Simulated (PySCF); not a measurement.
Gas-phase reaction: Al2H6 + 6 CH3CO (acetyl) ⇌ 2 Al(CH3)2OH + C6H6 + 2 HCOOH

Method: PySCF energies plus ideal-gas RRHO corrections (1 bar). † marks an energy on the PBE0/def2-TZVP geometry and frequencies; other levels use their own. MP2 freezes the core. Open shells (unrestricted): CH3CO (acetyl) (multiplicity 2); the rest are closed-shell singlets. B3LYP is the form with VWN-RPA correlation. Methyl groups turn as free rotors in Al(CH3)2OH. Al2H6, Al(CH3)2OH: computed as isolated molecules; such fragments, hydroxides, amides, oligomers or adducts are transient or little studied in the gas. MP2 isn't extrapolated to the basis-set limit; its ΔH°(298 K) is -1426.9 kJ in def2-SVP and -1553.4 kJ in def2-TZVPP. The harmonic model lacks anharmonicity and excited electronic states, which grow with temperature; levels with a mode under 35 cm⁻¹ are left out. Internal rotation in CH3CO (acetyl), HCOOH is treated as a harmonic vibration of one conformer, which makes the entropy rough.

```json
[
 {"level": "B3LYP/def2-TZVP†", "ΔE electronic, kJ": "-1418", "ΔH°(298 K), kJ": "-1344", "ΔS°(298 K), J/K": "-430", "ΔG°(1600 K), kJ": "-644"},
 {"level": "HF/def2-TZVP†", "ΔE electronic, kJ": "-1201", "ΔH°(298 K), kJ": "-1126", "ΔS°(298 K), J/K": "-430", "ΔG°(1600 K), kJ": "-426"},
 {"level": "M06-2X/def2-TZVP†", "ΔE electronic, kJ": "-1583", "ΔH°(298 K), kJ": "-1509", "ΔS°(298 K), J/K": "-430", "ΔG°(1600 K), kJ": "-809"},
 {"level": "MP2/def2-SVP†", "ΔE electronic, kJ": "-1501", "ΔH°(298 K), kJ": "-1427", "ΔS°(298 K), J/K": "-430", "ΔG°(1600 K), kJ": "-727"},
 {"level": "PBE/def2-SVP", "ΔE electronic, kJ": "-1427", "ΔH°(298 K), kJ": "-1352", "ΔS°(298 K), J/K": "-428", "ΔG°(1600 K), kJ": "-654"},
 {"level": "PBE0/def2-TZVP", "ΔE electronic, kJ": "-1481", "ΔH°(298 K), kJ": "-1407", "ΔS°(298 K), J/K": "-430", "ΔG°(1600 K), kJ": "-707"},
 {"level": "ωB97X-V/def2-TZVP†", "ΔE electronic, kJ": "-1468", "ΔH°(298 K), kJ": "-1394", "ΔS°(298 K), J/K": "-430", "ΔG°(1600 K), kJ": "-694"}
]
```
ΔH° is lowest at M06-2X/def2-TZVP† and highest at HF/def2-TZVP†. No reference value is set beside these.
